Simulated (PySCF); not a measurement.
**CH2N (SMILES C=[N]) at UPBE0/STO-3G**

What is the vertical doublet–quartet gap of CH2N at UPBE0/STO-3G? The job is set up through a Python script.

The results are computed with PySCF 2.14.0.

9 further runs of the same task are left out: 1 that didn't finish, 8 set aside as unsound or not needed.

## 1. The molecule

CH2N: 4 atoms, total charge 0, spin state doublet. As SMILES, `C=[N]`. The shape is that of a GFN2-xTB optimisation.

Bond lengths: C1–N2 1.214 Å, C1–H3 1.097 Å, C1–H4 1.097 Å. Angles: N2–C1–H3 123.9°, N2–C1–H4 123.9°, H3–C1–H4 112.2°.

## 2. A single-point energy at UPBE0/STO-3G

The input, input.py:

```python
from pyscf import gto, dft

mol = gto.M(
    atom='C 0.002710 0.001910 -0.000060; N 0.728320 0.589110 0.775720; H -0.865040 0.458820 -0.492030; H 0.134020 -1.049840 -0.283630',
    spin=1,
    max_memory=1860,
    verbose=3,
    basis='sto-3g',
    charge=0,
)

ks = dft.UKS(mol, xc='pbe0')
ks.grids.level = 5
ks.conv_tol = 1e-10
ks.kernel()
if not ks.converged:
    ks = ks.newton().run(ks.mo_coeff, ks.mo_occ)

etot = ks.e_tot
print(f'total energy: {etot:.8f} hartree')
```

Started as:

```sh
$ OMP_NUM_THREADS=1 python input.py
```

What it wrote:

```text
converged SCF energy = -92.6609234593913  <S^2> = 0.76307205  2S+1 = 2.0130296
total energy: -92.66092346 hartree
```

Run time: 2.7 s. Hardware: 1 thread of Arm Neoverse V1, shared host; peak memory 0.17 GiB.

## 3. The quartet, same level

The input, calc.py:

```python
from pyscf import gto, dft

system = gto.Mole()
system.atom = '''
C        0.002710       0.001910      -0.000060
N        0.728320       0.589110       0.775720
H       -0.865040       0.458820      -0.492030
H        0.134020      -1.049840      -0.283630
'''
system.verbose = 3
system.max_memory = 1860
system.basis = 'sto-3g'
system.spin = 3
system.build()

mf = dft.UKS(system, xc='pbe0')
mf.conv_tol = 1e-10
mf.grids.level = 5
mf.kernel()
if not mf.converged:
    mf = mf.newton().run(mf.mo_coeff, mf.mo_occ)

etot = mf.e_tot
print('E = %.10f Eh' % etot)
```

Started as:

```sh
$ OMP_NUM_THREADS=1 python calc.py
```

What it wrote:

```text
WARN: HOMO 0.0410450962560859 >= LUMO -0.318564343374324

WARN: HOMO -0.0403174625245398 >= LUMO -0.0964530751690843

WARN: HOMO -0.0639452984607695 >= LUMO -0.109686034085966

WARN: HOMO -0.0658141077380714 >= LUMO -0.110075015113369

WARN: HOMO -0.0648394631281323 >= LUMO -0.108967076642377

WARN: HOMO -0.065209206513808 >= LUMO -0.109244763410115

WARN: HOMO -0.0651925478495229 >= LUMO -0.109200469633402

WARN: HOMO -0.0651933912016657 >= LUMO -0.109199341649517

WARN: HOMO -0.065193501277971 >= LUMO -0.109199228080105

WARN: HOMO -0.0651937089566583 >= LUMO -0.109199331040868

WARN: HOMO -0.0651936767144302 >= LUMO -0.109199265314611

WARN: HOMO -0.0651937069102545 >= LUMO -0.109199287940485

converged SCF energy = -92.4322173497124  <S^2> = 3.7532775  2S+1 = 4.0016384
E = -92.4322173497 Eh
```

Wall time 2.8 s (1 thread of Arm Neoverse V1, shared host); peak memory 0.17 GiB.

## 4. Outcome

Level: UPBE0/STO-3G.

```
                                        quantity         value
                           doublet: total energy  -92.66092 Eh
                          doublet: dipole moment        1.90 D
     doublet: HOMO energy (highest over α and β)      -5.67 eV
      doublet: LUMO energy (lowest over α and β)       0.54 eV
                                   doublet: ⟨S²⟩         0.763
                           quartet: total energy  -92.43222 Eh
                          quartet: dipole moment        1.79 D
     quartet: HOMO energy (highest over α and β)      -1.77 eV
                                   quartet: ⟨S²⟩         3.753
vertical energy of the quartet above the doublet      6.223 eV
```

In words: At this shape the quartet lies 6.22 eV (600 kJ/mol) above the doublet. In a minimal basis such a difference can be off by several eV, whatever the method. Mulliken charges (doublet) run from -0.12 on N2 to +0.12 on H3; they depend strongly on the basis. Mulliken charges (quartet) run from -0.13 on N2 to +0.11 on H3.
